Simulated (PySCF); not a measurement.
Isomers of C5H13N, one GFN2-xTB conformer each. Single-point energies are computed at PBE0/pcSseg-1 (PySCF, gas phase, no added dispersion term), electronic only.

| SMILES | GFN2-xTB relative energy (kcal/mol) |
| --- | --- |
| CCCN(C)C | 1.1 |
| CNC(C)(C)C | 0.3 |
| CC(C)N(C)C | 0.0 |
| CC(C)[C@H](C)N | 2.6 |
| CCCCNC | 3.7 |
| CCNC(C)C | 0.6 |
| CC[C@@H](C)CN | 4.8 |
| CCCNCC | 2.7 |
| CCC(N)CC | 2.8 |
| CCCCCN | 5.0 |

Conformers: `[CH3:1][CH2:2][CH2:3][N:4]([CH3:5])[CH3:6]` with C1–C2–C3–N4 -168°, C2–C3–N4–C5 -71°; `[CH3:1][CH:2]([CH3:3])[N:4]([CH3:5])[CH3:6]` with C1–C2–N4–C5 -75°; `[CH3:1][CH:2]([CH3:3])[C@H:4]([CH3:5])[NH2:6]` with C1–C2–C4–C5 56°, C2–C4–N6–H 67° and -52°; `[CH3:1][CH2:2][CH2:3][CH2:4][NH:5][CH3:6]` with C1–C2–C3–C4 180°, C2–C3–C4–N5 177°, C3–C4–N5–C6 178°; `[CH3:1][CH2:2][NH:3][CH:4]([CH3:5])[CH3:6]` with C1–C2–N3–C4 176°, C2–N3–C4–C5 -167°; `[CH3:1][CH2:2][C@@H:3]([CH3:4])[CH2:5][NH2:6]` with C1–C2–C3–C4 166°, C2–C3–C5–N6 176°, C3–C5–N6–H 179° and -62°; `[CH3:1][CH2:2][CH2:3][NH:4][CH2:5][CH3:6]` with C1–C2–C3–N4 62°, C2–C3–N4–C5 180°, C3–N4–C5–C6 -179°; `[CH3:1][CH2:2][CH:3]([NH2:4])[CH2:5][CH3:6]` with C1–C2–C3–N4 -63°, C2–C3–N4–H 62° and -57°, C2–C3–C5–C6 -175°; `[CH3:1][CH2:2][CH2:3][CH2:4][CH2:5][NH2:6]` with C1–C2–C3–C4 -67°, C2–C3–C4–C5 -173°, C3–C4–C5–N6 -65°, C4–C5–N6–H 62° and -57°.

What does PBE0/pcSseg-1 give for the same structures?

| SMILES | PBE0/pcSseg-1 E (Eh) | PBE0/pcSseg-1 (kcal/mol) | GFN2-xTB (kcal/mol) | point group |
| --- | --- | --- | --- | --- |
| CCC(N)CC | -252.77079 | 0.0 | 2.8 | – |
| CC(C)[C@H](C)N | -252.77011 | 0.4 | 2.6 | C1 |
| CC[C@@H](C)CN | -252.76686 | 2.5 | 4.8 | C1 |
| CCCCCN | -252.76619 | 2.9 | 5.0 | C1 |
| CCNC(C)C | -252.76416 | 4.2 | 0.6 | C1 |
| CNC(C)(C)C | -252.76258 | 5.1 | 0.3 | – |
| CCCNCC | -252.76253 | 5.2 | 2.7 | C1 |
| CCCCNC | -252.75916 | 7.3 | 3.7 | – |
| CC(C)N(C)C | -252.75224 | 11.6 | 0.0 | C1 |
| CCCN(C)C | -252.75209 | 11.7 | 1.1 | C1 |

GFN2-xTB puts CC(C)N(C)C lowest instead; measured from each level's own lowest isomer, the values differ by up to 11.6 kcal/mol (CC(C)N(C)C: 0.0 against 11.6). As drawn, the lowest has an N–H bond, which the highest lacks. Neighbours under 2.5 kcal/mol apart (CCC(N)CC and CC(C)[C@H](C)N; CC(C)[C@H](C)N and CC[C@@H](C)CN; CC[C@@H](C)CN and CCCCCN; CCCCCN and CCNC(C)C; others) can change places with a better method, another conformer or zero-point energy.

Which frontier levels, dipoles and rotational constants go with these structures?

| SMILES | HOMO (eV, PBE0/pcSseg-1) | LUMO (eV) | dipole (D) | A, B, C (MHz) |
| --- | --- | --- | --- | --- |
| CCC(N)CC | -6.71 | 1.36 | 1.33 | 7038, 1901, 1653 |
| CC(C)[C@H](C)N | -6.63 | 1.30 | 1.27 | 4373, 2588, 2303 |
| CC[C@@H](C)CN | -6.66 | 1.54 | 1.37 | 4936, 2251, 1706 |
| CCCCCN | -6.64 | 1.43 | 1.42 | 7633, 1497, 1463 |
| CCNC(C)C | -6.19 | 1.49 | 0.89 | 6751, 1834, 1571 |
| CNC(C)(C)C | -6.17 | 1.32 | 0.89 | 4381, 2646, 2636 |
| CCCNCC | -6.31 | 1.52 | 0.95 | 8377, 1519, 1392 |
| CCCCNC | -6.27 | 1.54 | 0.97 | 15712, 1192, 1150 |
| CC(C)N(C)C | -5.86 | 1.39 | 0.59 | 4530, 2683, 2410 |
| CCCN(C)C | -6.07 | 1.53 | 0.51 | 7291, 1820, 1567 |

Cost: 10 timed runs behind this (PBE0/pcSseg-1 NMR shielding; inputs of 19 atoms) took 16 to 44 s of wall time each (median 19 s), on one thread of Arm Neoverse N1 or Arm Neoverse V1 (where recorded). Some hosts were shared with other jobs.
